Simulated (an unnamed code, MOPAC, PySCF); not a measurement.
Gas-phase reaction in SMILES: CCS [ethanethiol] -> CC[S] + H atom (the H-S bond breaks)

Wanted: bond dissociation energy (enthalpy at 298 K), in kcal/mol. Terms: no dispersion term unless named; no spin-orbit coupling; non-relativistic; open shells spin-unrestricted; valence correlation only. CBS(X,Y): correlation extrapolated as X^-3; Hartree-Fock from the larger set. [CCSD(T)-MP2]/basis is that difference in the basis named. Ab initio and DFT rows: single points at B3LYP-D3(BJ) geometries (unnamed code), with unscaled harmonic terms from B3LYP/6-31G* at its own minima. Semi-empirical rows: MOPAC heats of formation at their own minima for 298 K.

```tsv
species	coefficient	E at HF/STO-3G (unnamed code), Eh	E at M06-2X/def2-TZVPD (PySCF), Eh	H(298 K) - E, kcal/mol	heat of formation at MNDO (MOPAC), kcal/mol
CCS	-1	-471.47394	-477.99132	50.83	-13.42
CC[S]	+1	-470.87855	-477.34981	44.14	15.26
H atom	+1	-0.46658	-0.49815	1.48	52.10
```

Coupled cluster (unnamed code) is a level with limits of its own, used here on species with T1 under 0.025 (0.045 for open shells) and stable references: RI-MP2/CBS(cc-pV(T+d)Z,cc-pV(Q+d)Z)+[CCSD(T)-MP2]/cc-pV(T+d)Z. Value to compare with, RI-MP2/CBS(cc-pV(T+d)Z,cc-pV(Q+d)Z)+[CCSD(T)-MP2]/cc-pV(T+d)Z (unnamed code): 87.4 kcal/mol. 1 Eh = 627.5095 kcal/mol.

### Question
Work the quantity out at each level, and compare with RI-MP2/CBS(cc-pV(T+d)Z,cc-pV(Q+d)Z)+[CCSD(T)-MP2]/cc-pV(T+d)Z (unnamed code).

### Answer

- HF/STO-3G: the sum of coefficient times E is 0.12881 Eh, or 80.83 kcal/mol; the thermal terms add -5.21. Result: 75.6 kcal/mol. Its difference against RI-MP2/CBS(cc-pV(T+d)Z,cc-pV(Q+d)Z)+[CCSD(T)-MP2]/cc-pV(T+d)Z (unnamed code) is -11.8 kcal/mol.
- M06-2X/def2-TZVPD: the sum of coefficient times E is 0.14336 Eh, or 89.96 kcal/mol; the thermal terms add -5.21. Result: 84.7 kcal/mol. Its difference against RI-MP2/CBS(cc-pV(T+d)Z,cc-pV(Q+d)Z)+[CCSD(T)-MP2]/cc-pV(T+d)Z (unnamed code) is -2.7 kcal/mol.
- MNDO: the sum of coefficient times heat of formation is 80.78 kcal/mol; it needs no thermal term. Its difference against RI-MP2/CBS(cc-pV(T+d)Z,cc-pV(Q+d)Z)+[CCSD(T)-MP2]/cc-pV(T+d)Z (unnamed code) is -6.6 kcal/mol.
